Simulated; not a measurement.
**Abstraction of F: SiH2(CH3)F + C4H9 → SiH2(CH3) + C4H9F**

Species: SiH2(CH3)F, singlet; C4H9 (2-butyl radical) `C[CH]CC`, doublet; SiH2(CH3), doublet; C4H9F (2-fluorobutane) `CCC(C)F`, singlet. A radical takes F: the energy is the difference in strength between the Si–F bond broken and the C–F bond made.

Shapes, held fixed at every level: PBE0-D4/def2-TZVP. Flexible molecules stand in one conformer, not always the lowest. Programs: an electronic-structure code. The zero-point and thermal change to 298 K, harmonic and unscaled (PBE0-D4/def2-TZVP), is +5.5 kJ/mol.

```
                level                    kind  ΔH(298 K) (kJ/mol)  less CCSD(T)/CBS estimate core time (sum over the molecules)
        HF/def2-TZVPP            Hartree–Fock              +187.5                      +21.1                                  –
    PBE-D4/def2-TZVPP                     GGA              +146.1                      -20.3                               39 s
 r2SCAN-D4/def2-TZVPP                meta-GGA              +165.4                       -1.0                               69 s
  BHLYP-D4/def2-TZVPP           global hybrid              +175.2                       +8.8                               48 s
r2SCAN0-D4/def2-TZVPP           global hybrid              +169.4                       +3.0                               79 s
   wB97M-V/def2-TZVPP  range-separated hybrid              +164.3                       -2.1                            2.6 min
    B2PLYP/def2-TZVPP           double hybrid              +167.9                       +1.5                               73 s
 CCSD(T)/CBS estimate   coupled cluster or CI              +166.4                        0.0                              2.1 h
```

The highest level, CCSD(T)/CBS estimate, gives ΔH(298 K) = +166.4 kJ/mol; the levels span +146.1 to +187.5. The column of differences is taken from that level and isn't an error. No measured value is set beside it here. Open shells run unrestricted unless RO is named. The CBS estimate extrapolates MP2 from def2-TZVPP and def2-QZVPP and adds CCSD(T) − MP2 in the triple-zeta set, cores frozen. Core time is wall time times threads, on shared x86 and Arm servers, and rough.

Cost: 32 of the runs behind this (inputs of 7 to 14 atoms) took 1.8 s to 24 min of wall time each (median 6.5 s), on 2 to 4 threads of AMD EPYC 7R13 or Arm Neoverse V1 (where recorded), plus one NVIDIA H100 GPU for one of the runs. Of these: PBE-D4/def2-TZVPP single point (4 runs), 1.8 to 3.9 s each on 2 to 4 threads; CCSD(T)/def2-TZVPP single point (4 runs), 1.9 s to 24 min each on 2 to 4 threads, plus one NVIDIA H100 GPU for one of the runs. Launch command of the longest: `dft run in.yaml --threads 4 --pin off --events-out ev --progress --plain --max-ram 10444MiB`. Each time covers all that its run computed. Some hosts and some GPUs were shared, so the times are rough. The program was a development build.
